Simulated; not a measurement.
Program: an electronic-structure code. Geometries: PBE0-D4/def2-TZVP. ΔE: electronic, gas phase. CCSD(T)/CBS is the MP2 limit (def2-TZVPP, def2-QZVPP) plus CCSD(T) − MP2 in def2-TZVPP, frozen cores. This one scheme is used for every species. DFT in def2-TZVPP. B3LYP here is the variant with VWN-RPA as its local correlation; programs differ in this. Each species was taken in one conformer, which may not be the lowest.

Reaction (formal exchange of groups at a C–O bond): `CCC(O)S` + CH₄ → `CCC(C)S` + H₂O

```csv
level,ΔE (kcal/mol),difference from CCSD(T)/CBS
PBE-D4,-5.2,3.0
r2SCAN-D4,-4.8,3.4
PBE0-D4,-6.4,1.8
B3LYP-D4,-5.2,3.0
ωB97X-V,-5.5,2.7
ωB97M-V,-6.0,2.2
B2PLYP,-5.3,2.9
PBE,-4.2,4.0
r2SCAN,-4.5,3.7
PBE0,-5.5,2.7
B3LYP,-3.6,4.6
HF/def2-TZVPP,-4.3,3.9
MP2/def2-TZVPP,-8.9,-0.7
SCS-MP2/def2-TZVPP,-7.6,0.6
CCSD/def2-TZVPP,-7.2,1.0
CCSD(T)/def2-TZVPP,-7.3,0.9
HF/def2-QZVPP,-4.4,3.8
MP2/def2-QZVPP,-9.4,-1.2
SCS-MP2/def2-QZVPP,-8.2,0.0
HF/CBS(def2),-4.4,3.8
MP2/CBS(def2),-9.8,-1.6
CCSD/CBS(def2),-8.1,0.1
CCSD(T)/CBS,-8.2,0
```

Largest T1 diagnostic among the species: 0.010.

In def2-TZVPP, CCSD(T) changes the Hartree–Fock value by −3.0 kcal/mol (the triples alone add −0.1 kcal/mol) and MP2 changes it by −4.6 kcal/mol. The D4 term adds −1.6 kcal/mol with B3LYP and −0.9 kcal/mol with PBE0; it sums over pairs of atoms, weighted by their polarisabilities, and B3LYP, whose exchange is more repulsive, gets the larger term. From PBE to PBE0 (25 % exact exchange), in def2-TZVPP and without D4, ΔE moves by −1.3 kcal/mol.

CCSD(T)/CBS has its own doubt, a few kJ/mol and more with outer-core shells, so smaller differences from it don't rank the levels.

Wall-clock times of runs on species here (3 to 15 atoms): B97M-V/def2-TZVPP single point (3 runs), 0.55 to 9.5 s each; B3LYP-D4/def2-TZVPP single point (4 runs), 0.25 to 7 s each; wB97X-V/def2-TZVPP single point (4 runs), 0.5 to 9 s each; CCSD(T)/def2-TZVPP single point (4 runs), 0.3 s to 5.2 min each. They ran on 2 to 4 threads of Arm Neoverse V2 or Intel Xeon (where recorded). Some hosts were shared with other jobs. The program was a development build.
